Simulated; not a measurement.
An input meant for Si2B (charge 0, doublet; atoms displaced at random, 0.03 Å in each coordinate).

```yaml
crystal:
  periodic: [false, false, false]
  atoms:
    - {symbol: B, position_ang: [0.440187, 0.710795, -0.420597]}
    - {symbol: Si, position_ang: [-0.560539, 0.365955, 1.114616]}
    - {symbol: Si, position_ang: [0.740187, 0.710795, -0.420597]}
basis:
  gaussian: {orbitals: def2-TZVP, nuclear_model: gaussian}
magnetization: {spin_polarized: true, initial_magnetization: 1}
hamiltonian: {xc: {name: revPBE0}, dispersion: d4}
scf: {omitted_lower_state_checks: [starts]}
```

```sh
$ dft run in.yaml --threads 4 --pin off --events-out ev --progress --plain --max-ram 3916MiB
```

Shortened log:

```
Functional definition: revPBE0
705 factors; their error is unknown
mean field evaluation 1: about -15543.4076 eV, gradient 1.3e2 eV
mean field evaluation 2: about -15215.3641 eV, gradient 2.5e2 eV
mean field evaluation 4: about -15586.3172 eV, gradient 4.4e1 eV
mean field evaluation 8: about -15598.5854 eV, gradient 1.9e-1 eV
mean field evaluation 16: about -15598.6943 eV, gradient 9.4e-4 eV
a density is far from that of the atoms, so the factors are made again for it
701 factors; integrals over basis functions are off by at most 8.4e-4 eV
mean field evaluation 32: about -15598.6977 eV, gradient 1.3e-4 eV
mean field -15598.69768625 eV, -573.2415667926 hartree, gradient 1.1e-5 eV, S^2 0.759800; 0 other end points of the search recorded, 0 dependent functions left out
reference -15598.69771504 eV, -573.2415678505 hartree; 17, 16 occupied and 88, 89 virtual orbitals, 701 factors
Total energy: -15598.98145058 eV, -573.2519949393 hartree
Checks for a lower state left out: starts
```

In this input one atom was put on top of another. Self-consistency was reached. The result belongs to that input, not to the species as meant.

Cost: the run behind this (3 atoms in its input) took 2.4 s of wall time on 4 threads of Arm Neoverse V1. The host was shared, so the time is rough. The program was a development build.
